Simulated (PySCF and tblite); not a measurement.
C4H9NO, numbered as in [CH3:1][CH:2]([CH3:3])[C:4]([NH2:5])=[O:6]. Search: ETKDG and KDG, MMFF94s, GFN2-xTB, 90 starts; geometries at PBE0-D3(BJ)/def2-SVP. Weights use B3LYP-D3(BJ)/def2-TZVP (IEF-PCM, chloroform) energies plus GFN2-xTB zero-point and thermal terms (modes under about 100 cm⁻¹ blended into free rotors). Symmetry numbers and mirror images are counted. Conformers within 3 kcal/mol (GFN2-xTB free energy) were kept, 8 at most. GIAO shieldings: WP04/pcSseg-1 (IEF-PCM, chloroform). Couplings: B3LYP/pcSseg-1 with pcJ-1 on H (gas phase; spin-dipole term only for pairs with B, N, F, Si or P). Shifts are against TMS (¹H), TMS (¹³C), NH3 (¹⁵N) at the same level. Codes: tblite and PySCF.

Torsions listed: C1–C2–C4–O6, O6–C4–N5–H5. Of a mirror pair one member is shown.

Two conformers hold nearly all the population. I: -99°, -177°; δ(C2) = 44.00 ppm. II: 44°, -179°; δ(C2) = 40.89 ppm. The average over the ensemble at 298.15 K is 41.47 ppm.

(1) What populations and free-energy difference follow from a two-state model?

Rotation about the C–N or B–N bond may be slow on the NMR time scale, and the averages treat it as fast.

Results:

(1) p(I) = (41.47 − 40.89)/(44.00 − 40.89) = 0.19, so K = p(II)/p(I) = 4.36 and G(II) − G(I) = −RT ln K = -0.87 kcal/mol. The weights computed directly are 18.5 % and 81.5 %.


¹⁵N shifts are against a computed isolated NH3 molecule, about 20 ppm from the liquid.

The calculation behind this (15 atoms in its input) needed 77 s of wall time on one thread of Arm Neoverse V2. The host was shared with other jobs, which can slow a run.
